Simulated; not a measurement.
Consider the substitution at a C–C bond: `C#CC(F)(F)F` + CH₃OH → `C#COC` + trifluoromethane.

Calculated with an electronic-structure code (gas phase, PBE0-D4/def2-TZVP geometries, no zero-point term in ΔE). CCSD(T)/CBS adds triple-zeta CCSD(T) − MP2 to the extrapolated MP2 energy (def2 sets, frozen cores). This one scheme is used for every species.

```csv
species,CCSD(T)/CBS(def2) energy (Eh)
`C#CC(F)(F)F`,-414.05517
CH₃OH,-115.61712
`C#COC`,-191.62893
`FC(F)F`,-338.02896
```

(1) Work out ΔE.

Largest T1 diagnostic among the species: 0.013.

Answers

(1) ΔE = (-191.62893) + (-338.02896) − (-414.05517) − (-115.61712) = 0.01440 Eh = +0.39 eV.

In def2-TZVPP, CCSD(T) changes the Hartree–Fock value by +0.15 eV (the triples alone add +0.01 eV) and MP2 changes it by +0.16 eV. Leaving LDA and LC-ωPBE aside and taking each functional with its dispersion term where it has one, the values, not all of them listed here, spread over 0.08 eV, from BHLYP-D4 to B97M-V. At CCSD(T), def2-SVP lies −0.07 eV from the extrapolated value and def2-TZVPP −0.02 eV.

Wall times of runs on species here (5 to 8 atoms): LC-wPBE/def2-TZVPP single point (3 runs), 0.7 to 5.5 s each; CCSD(T)/def2-TZVPP single point (4 runs), 4.3 s to 1.8 min each. They ran on 2 to 4 threads of Arm Neoverse V2 (where recorded). Some hosts were shared, so the times are rough. The program was a development build.
